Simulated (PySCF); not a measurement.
CH₆Si, triplet, at the geometry of the source list (a higher spin typed on purpose: for a closed-shell molecule this is an excited state), with bond 6-2 at 1.6 times its length. Base run: M062X/3-21G (PySCF).

PySCF was given this input:
```python
from pyscf import gto, scf, dft

mol = gto.M(
    atom='''
Si   -0.906000    0.103500   -0.020300
C     0.976300   -0.111500    0.021900
H    -1.479500   -0.798500   -1.021500
H    -1.232900    1.488000   -0.368400
H    -1.464500   -0.212300    1.296200
H     1.417420   -1.742700    0.431660
H     1.432800    0.545900    0.757000
H     1.421800    0.115900   -0.942800
''',
    basis='3-21g',
    charge=0,
    spin=2,
    verbose=4,
)

mf = dft.UKS(mol)
mf.xc = 'm062x'
mf.kernel()
mf.analyze()
```

Variants of this job, named by their change:

| change | ΔE vs base (mEh) | SCF cycles | <S^2> |
|---|---|---|---|
| base | 0.000 | 12 | 2.005 |
| diis_space = 12 | 0.000 | 12 | 2.005 |
| init_guess = sap | 0.000 | 15 | 2.005 |
| diis = off; damp = 0.6 (with mf.diis_start_cycle = 200; with mf.max_cycle = 150) | 0.000 | 45 | 2.005 |
| level_shift = 0.1 (with mf.max_cycle = 100) | 0.000 | 15 | 2.005 |
| conv_tol_grad = 1e-3 | 0.000 | 12 | 2.005 |
| level_shift = 1.0 (with mf.max_cycle = 100) | 0.000 | 49 | 2.005 |
| solver = newton | 0.000 | - | 2.005 |
| init_guess = 1e | 0.000 | 15 | 2.005 |
| DIIS = ADIIS | 0.000 | 21 | 2.005 |
| init_guess = mod_huckel | 0.000 | 13 | 2.005 |
| diis_space = 2 | 0.000 | 21 | 2.005 |
| diis = off; damp = 0.3 (with mf.diis_start_cycle = 200; with mf.max_cycle = 150) | 0.000 | 27 | 2.005 |

Open shells are given as the SCF converged; they aren't shown to be the lowest states, and a large step between rows can be another state.
